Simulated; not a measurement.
Job for the program: R-CCSD(T)/aug-cc-pV(D+d)Z on H2O (SMILES O) with ghost functions, monomers drawn apart or pushed together. Files ending in .json are basis or fitting sets from the Basis Set Exchange.

Input:
```yaml
crystal:
  periodic: [false, false, false]
  atoms:
    - {symbol: O, position_ang: [0.46462237, 0.31230193, 0.34750096]}
    - {symbol: H, position_ang: [0.07303512, -0.46952391, -0.05624283]}
    - {symbol: H, position_ang: [-0.11752488, 1.04178970, 0.10951450]}
basis:
  gaussian:
    orbitals: aug-cc-pV_D+d_Z.json
    ghost_atoms:
      - {symbol: Si, position_ang: [-0.68760742, -0.43695217, 5.81616646]}
      - {symbol: H, position_ang: [-1.07609826, -1.65181302, 5.06561675]}
      - {symbol: H, position_ang: [-1.04987383, -0.64179061, 7.24148181]}
      - {symbol: H, position_ang: [-1.44265018, 0.73339353, 5.31557346]}
      - {symbol: H, position_ang: [0.76684689, -0.20337231, 5.72229538]}
magnetization: {spin_polarized: false}
correlation: {method: ccsd_t, electrons: outside_noble_gas}
scf: {lower_state_search: off}
```

Problem. What total energy does the run end on?

Solution. -76.2739 hartree (reference determinant -76.0411, T1 diagnostic 0.012).
